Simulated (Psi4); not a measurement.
# M06-L/cc-pVTZ run of BOF (SMILES O=BF)

Aim: the energy change on altering one bond length of BOF at M06-L/cc-pVTZ, from 2 runs. 

The calculation is run with Psi4 1.11.

5 further runs of the same task are left out: 5 that didn't finish.

### 1 The system as given

The species is BOF (3 atoms), meant as a singlet with charge 0. As SMILES, `O=BF`. Geometry: relaxed at PBE0-D4/def2-TZVP.

Bond lengths: O1–B2 1.206 Å, B2–F3 1.282 Å. Angles: O1–B2–F3 180.0°.

### 2 Energy and gradient at M06-L/cc-pVTZ

File job.py:

```python
import psi4

psi4.set_memory('1600 MB')
psi4.set_num_threads(1)
psi4.core.set_output_file('psi4.out', False)

mol = psi4.geometry("""
0 1
O      0.983100    -0.565100     0.479900
B      0.020300    -0.011600     0.009900
F     -1.003400     0.576800    -0.489800
symmetry c1
""")

options = {'basis': 'cc-pVTZ', 'puream': True, 'e_convergence': 1e-09, 'd_convergence': 1e-08, 'scf_type': 'pk', 'dft_radial_points': 99, 'dft_spherical_points': 590}
psi4.set_options(options)

energy_value, wavefunction = psi4.gradient("m06-l", return_wfn=True)
psi4.oeprop(wavefunction, "LOWDIN_CHARGES", "QUADRUPOLE", "WIBERG_LOWDIN_INDICES")
print('gradient / Eh bohr^-1')
print(energy_value.np.round(6))
print(f'energy = {wavefunction.energy():.10f} Eh')
```

Launch:

```sh
$ python job.py
```

psi4.out:

```text
gradient() will perform analytic gradient computation.

   => Loading Basis Set <=

    Name: CC-PVTZ
    Role: ORBITAL
    Keyword: BASIS

         ---------------------------------------------------------
                                   SCF
                              RKS Reference
                        1 Threads,   1525 MiB Core
         ---------------------------------------------------------

  ==> Geometry <==

    Molecular point group: c1
    Full point group: C1

    Geometry (in Angstrom), charge = 0, multiplicity = 1:

       Center              X                  Y                   Z               Mass
    ------------   -----------------  -----------------  -----------------  -----------------
         O            0.000039578204    -0.000002129616     1.316131406534    15.994914619570
         B            0.000039578204    -0.000002129616     0.110210144594    11.009305360000
         F           -0.000056256230     0.000003027024    -1.171927262547    18.998403162730

  Running in c1 symmetry.

  Rotational constants: A = 933332776.82039  B =      0.31257  C =      0.31257 [cm^-1]
  Rotational constants: A = 27980612729495.05859  B =   9370.53045  C =   9370.53045 [MHz]
  Nuclear repulsion =   51.438950129702292

  Charge       = 0
  Multiplicity = 1
  Electrons    = 22
  Nalpha       = 11
  Nbeta        = 11

  ==> Algorithm <==

  SCF Algorithm Type is PK.
  DIIS enabled.
  MOM disabled.
  Fractional occupation disabled.
  Guess Type is SAD.
  Energy threshold   = 1.00e-09
  Density threshold  = 1.00e-08
  Integral threshold = 1.00e-12

  ==> Primary Basis <==

  Basis Set: CC-PVTZ
    Blend: CC-PVTZ
    Number of shells: 30
    Number of basis functions: 90
    Number of Cartesian functions: 105
    Spherical Harmonics?: true
    Max angular momentum: 3

  ==> DFT Potential <==

   => LibXC <=

    Version 7.1.2

   => Composite Functional: M06-L <=

    M06-L Meta-GGA XC Functional

    Deriv               =              1
    GGA                 =           TRUE
    Meta                =           TRUE

    Exchange Hybrid     =          FALSE
    MP2 Hybrid          =          FALSE

   => Exchange Functionals <=

    1.0000   XC_MGGA_X_M06_L

   => Correlation Functionals <=

    1.0000   XC_MGGA_C_M06_L

   => LibXC Density Thresholds  <==

    XC_MGGA_C_M06_L:  1.00E-12
    XC_MGGA_X_M06_L:  1.00E-15

   => Molecular Quadrature <=

    Radial Scheme          =       TREUTLER
    Pruning Scheme         =           NONE
    Nuclear Scheme         =       TREUTLER

    Blocking Scheme        =         OCTREE
    BS radius alpha        =              1
    Pruning alpha          =              1
    Radial Points          =             99
    Spherical Points       =            590
    Total Points           =         169589
    Total Blocks           =           1303
    Max Points             =            256
    Max Functions          =             90
    Weights Tolerance      =       1.00E-15

  ==> Integral Setup <==

  Using in-core PK algorithm.
   Calculation information:
      Number of atoms:                   3
      Number of AO shells:              30
      Number of primitives:             78
      Number of atomic orbitals:       105
      Number of basis functions:        90

      Integral cutoff                 1.00e-12
      Number of threads:                 1

  Performing in-core PK
  Using 16773120 doubles for integral storage.
  We computed 107296 shell quartets total.
  Whereas there are 108345 unique shell quartets.

  ==> DiskJK: Disk-Based J/K Matrices <==

    J tasked:                  Yes
    K tasked:                   No
    wK tasked:                  No
    Memory [MiB]:              500
    Schwarz Cutoff:          1E-12

  Cached 50.0% of DFT collocation blocks in 0.465 [GiB].

  Minimum eigenvalue in the overlap matrix is 1.1065179899E-03.
  Reciprocal condition number of the overlap matrix is 2.6200335456E-04.
    Using symmetric orthogonalization.

  ==> Pre-Iterations <==

  SCF Guess: Superposition of Atomic Densities via on-the-fly atomic UHF (no occupation information).

   -------------------------
    Irrep   Nso     Nmo
   -------------------------
     A         90      90
   -------------------------
    Total      90      90
   -------------------------

  ==> Iterations <==

                        Total Energy        Delta E     RMS |[F,P]|

   @RKS iter SAD:  -199.43499929085664   -1.99435e+02   0.00000e+00
   @RKS iter   1:  -199.80550437017257   -3.70505e-01   9.30287e-03 ADIIS/DIIS
   @RKS iter   2:  -198.34523820427492    1.46027e+00   2.12670e-02 ADIIS/DIIS
   @RKS iter   3:  -200.01497324613425   -1.66974e+00   3.37651e-03 ADIIS/DIIS
   @RKS iter   4:  -200.04111015698729   -2.61369e-02   1.75252e-03 ADIIS/DIIS
   @RKS iter   5:  -200.04763567608447   -6.52552e-03   3.94812e-04 ADIIS/DIIS
   @RKS iter   6:  -200.04807084200937   -4.35166e-04   7.72917e-05 DIIS
   @RKS iter   7:  -200.04809025998486   -1.94180e-05   8.51855e-06 DIIS
   @RKS iter   8:  -200.04809042965789   -1.69673e-07   6.76612e-07 DIIS
   @RKS iter   9:  -200.04809043072035   -1.06246e-09   1.31845e-07 DIIS
   @RKS iter  10:  -200.04809043076182   -4.14673e-11   2.44384e-08 DIIS
   @RKS iter  11:  -200.04809043076355   -1.73372e-12   2.01145e-09 DIIS
  Energy and wave function converged.

  ==> Post-Iterations <==

   Electrons on quadrature grid:
      Ntotal   =   21.9999999258 ; deviation = -7.415e-08

    Orbital Energies [Eh]
    ---------------------

    Doubly Occupied:

       1A    -24.590464     2A    -18.976043     3A     -6.731949
       4A     -1.274614     5A     -0.972108     6A     -0.571844
       7A     -0.483380     8A     -0.483380     9A     -0.388758
      10A     -0.324571    11A     -0.324571

    Virtual:

      12A     -0.007984    13A      0.036773    14A      0.036773
      15A      0.159357    16A      0.179869    17A      0.179869
      18A      0.265272    19A      0.383607    20A      0.383607
      21A      0.592526    22A      0.609049    23A      0.623840
      24A      0.623840    25A      0.687773    26A      0.687773
      27A      0.827337    28A      0.827337    29A      0.845242
      30A      1.025395    31A      1.151301    32A      1.181940
      33A      1.200301    34A      1.200301    35A      1.363950
      36A      1.363950    37A      1.672819    38A      1.672819
      39A      1.716191    40A      1.716191    41A      1.724846
      42A      1.724847    43A      1.749041    44A      1.897542
      45A      1.897542    46A      1.921625    47A      1.921625
      48A      2.339955    49A      2.413232    50A      2.413235
      51A      2.643013    52A      2.690060    53A      2.690060
      54A      3.030098    55A      3.076501    56A      3.076501
      57A      3.590938    58A      4.161258    59A      4.161258
      60A      4.396844    61A      5.110266    62A      5.110266
      63A      5.224942    64A      5.297740    65A      5.297740
      66A      5.524664    67A      5.524665    68A      5.958523
      69A      5.958523    70A      6.002132    71A      6.463601
      72A      6.463637    73A      6.938659    74A      6.938659
      75A      6.982138    76A      7.004687    77A      7.004687
      78A      7.092813    79A      7.092839    80A      7.110926
      81A      7.251690    82A      7.251690    83A      7.742123
      84A      8.436542    85A      8.436622    86A      9.049877
      87A      9.058162    88A      9.058162    89A     11.001301
      90A     12.041271

    Final Occupation by Irrep:
              A
    DOCC [    11 ]
    NA   [    11 ]
    NB   [    11 ]

  @RKS Final Energy:  -200.04809043076355

   => Energetics <=

    Nuclear Repulsion Energy =             51.4389501297022917
    One-Electron Energy =                -377.7953346103180934
    Two-Electron Energy =                 149.4505304647136086
    DFT Exchange-Correlation Energy =     -23.1422364148613440
    Empirical Dispersion Energy =           0.0000000000000000
    VV10 Nonlocal Energy =                  0.0000000000000000
    Total Energy =                       -200.0480904307635512

Computation Completed

Properties will be evaluated at   0.000000,   0.000000,   0.000000 [a0]

Properties computed using the SCF density matrix

 Multipole Moments:

 ------------------------------------------------------------------------------------
     Multipole            Electronic (a.u.)      Nuclear  (a.u.)        Total (a.u.)
 ------------------------------------------------------------------------------------

 L = 1.  Multiply by 2.5417464519 to convert [e a0] to [Debye]
 Dipole X            :          0.0000168            0.0000155            0.0000323
 Dipole Y            :         -0.0000009           -0.0000008           -0.0000017
 Dipole Z            :         -1.8260973            1.0067641           -0.8193333
 Magnitude           :                                                    0.8193333

 ------------------------------------------------------------------------------------

	total time  =         15 seconds =       0.25 minutes

         ------------------------------------------------------------
                                   SCF GRAD
         ------------------------------------------------------------

  ==> Geometry <==

    Molecular point group: c1
    Full point group: C1

    Geometry (in Angstrom), charge = 0, multiplicity = 1:

       Center              X                  Y                   Z               Mass
    ------------   -----------------  -----------------  -----------------  -----------------
         O            0.000039578204    -0.000002129616     1.316131406534    15.994914619570
         B            0.000039578204    -0.000002129616     0.110210144594    11.009305360000
         F           -0.000056256230     0.000003027024    -1.171927262547    18.998403162730

  Nuclear repulsion =   51.438950129702292

  ==> Basis Set <==

  Basis Set: CC-PVTZ
    Blend: CC-PVTZ
    Number of shells: 30
    Number of basis functions: 90
    Number of Cartesian functions: 105
    Spherical Harmonics?: true
    Max angular momentum: 3

  ==> DirectJKGrad: Integral-Direct SCF Gradients <==

    Gradient:                    1
    J tasked:                  Yes
    K tasked:                   No
    wK tasked:                  No
    Integrals threads:           1
    Schwarz Cutoff:          1E-12

  ==> DFT Potential <==

   => LibXC <=

    Version 7.1.2

   => Composite Functional: M06-L <=

    M06-L Meta-GGA XC Functional

    Deriv               =              1
    GGA                 =           TRUE
    Meta                =           TRUE

    Exchange Hybrid     =          FALSE
    MP2 Hybrid          =          FALSE

   => Exchange Functionals <=

    1.0000   XC_MGGA_X_M06_L

   => Correlation Functionals <=

    1.0000   XC_MGGA_C_M06_L

   => LibXC Density Thresholds  <==

    XC_MGGA_C_M06_L:  1.00E-12
    XC_MGGA_X_M06_L:  1.00E-15

   => Molecular Quadrature <=

    Radial Scheme          =       TREUTLER
    Pruning Scheme         =           NONE
    Nuclear Scheme         =       TREUTLER

    Blocking Scheme        =         OCTREE
    BS radius alpha        =              1
    Pruning alpha          =              1
    Radial Points          =             99
    Spherical Points       =            590
    Total Points           =         169589
    Total Blocks           =           1303
    Max Points             =            256
    Max Functions          =             90
    Weights Tolerance      =       1.00E-15

  -Total Gradient:
     Atom            X                  Y                   Z
    ------   -----------------  -----------------  -----------------
       1       -0.000003752904     0.000000201936    -0.003826387133
       2        0.000007438048    -0.000000400225     0.006445188890
       3       -0.000003654412     0.000000196636    -0.002542327193

	total time  =          6 seconds =       0.10 minutes

Properties will be evaluated at   0.000000,   0.000000,   0.000000 [a0]
OEProp: No title given, name of density matrix used for the following properties is 'SCF density'

 Multipole Moments:

 ------------------------------------------------------------------------------------
     Multipole            Electronic (a.u.)      Nuclear  (a.u.)        Total (a.u.)
 ------------------------------------------------------------------------------------

 L = 1.  Multiply by 2.5417464519 to convert [e a0] to [Debye]
 Dipole X            :          0.0000168            0.0000155            0.0000323
 Dipole Y            :         -0.0000009           -0.0000008           -0.0000017
 Dipole Z            :         -1.8260973            1.0067641           -0.8193333
 Magnitude           :                                                    0.8193333

 L = 2.  Multiply by 1.3450342976 to convert [e a0^2] to [Debye ang]
 Quadrupole XX       :        -10.4703116            0.0000002          -10.4703114
 Quadrupole XY       :          0.0000000           -0.0000000            0.0000000
 Quadrupole XZ       :         -0.0038508            0.0036849           -0.0001659
 Quadrupole YY       :        -10.4703114            0.0000000          -10.4703114
 Quadrupole YZ       :          0.0002072           -0.0001983            0.0000089
 Quadrupole ZZ       :       -108.3312247           93.8442555          -14.4869692
 Traceless XX        :         32.6203043          -31.2814184            1.3388859
 Traceless YY        :         32.6203045          -31.2814185            1.3388859
 Traceless ZZ        :        -65.2406088           62.5628369           -2.6777718

 ------------------------------------------------------------------------------------
  Lowdin Charges: (a.u.)
   Center  Symbol    Alpha    Beta     Spin     Total
       1     O     3.83475  3.83475  0.00000  0.33049
       2     B     2.91121  2.91121  0.00000 -0.82243
       3     F     4.25403  4.25403  0.00000  0.49194

  Total alpha = 11.00000, Total beta = 11.00000, Total charge = -0.00000

  Wiberg Bond Indices using Orthogonal Lowdin Orbitals:

  Irrep: 1 Size: 3 x 3

                 1                   2                   3

    1     0.00000000000000     3.18831200504771     0.10954966825476
    2     3.18831200504771     0.00000000000000     2.31038660877737
    3     0.10954966825476     2.31038660877737     0.00000000000000

  Atomic Valences:

 #  #
 Irrep: 1
      1:    3.297861673302476
      2:    5.498698613825084
      3:    2.419936277032131
```

On the terminal:

```text
gradient / Eh bohr^-1
[[-4.000e-06  0.000e+00 -3.826e-03]
 [ 7.000e-06 -0.000e+00  6.445e-03]
 [-4.000e-06  0.000e+00 -2.542e-03]]
energy = -200.0480904308 Eh
```

It took 23 s on 1 thread of Intel Xeon Platinum 8223CL at 3.00GHz (Skylake/Cascade Lake), shared host; peak memory 0.84 GiB.

(Part 1 of 2 ends here.)
